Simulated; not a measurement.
Gas-phase electronic energies from the program, PBE0-D4/def2-TZVP geometries. CBS: MP2 limit from def2 TZ/QZ plus the TZ coupled-cluster correction, frozen cores. One conformer a species, not always the lowest.

Consider the isomerisation: `CC(C)=CCl` → `C=CC(C)Cl`.

| species | CCSD(T)/CBS(def2) energy (Eh) |
| --- | --- |
| `CC(C)=CCl` | -616.18997 |
| `C=CC(C)Cl` | -616.18658 |

Task: Work out ΔE.

Result: ΔE = (-616.18658) − (-616.18997) = 0.00339 Eh = +8.9 kJ/mol.

Largest T1 diagnostic among the species: 0.010.

In def2-TZVPP, CCSD(T) changes the Hartree–Fock value by +6.6 kJ/mol (the triples alone add +0.9 kJ/mol) and MP2 changes it by +9.1 kJ/mol.

Wall times of runs on species here: CCSD(T)/def2-TZVPP single point (2 runs), 2.8 to 3.1 min each. They ran on 4 threads of Arm Neoverse V1 or Arm Neoverse V2. Shared hosts; development build.
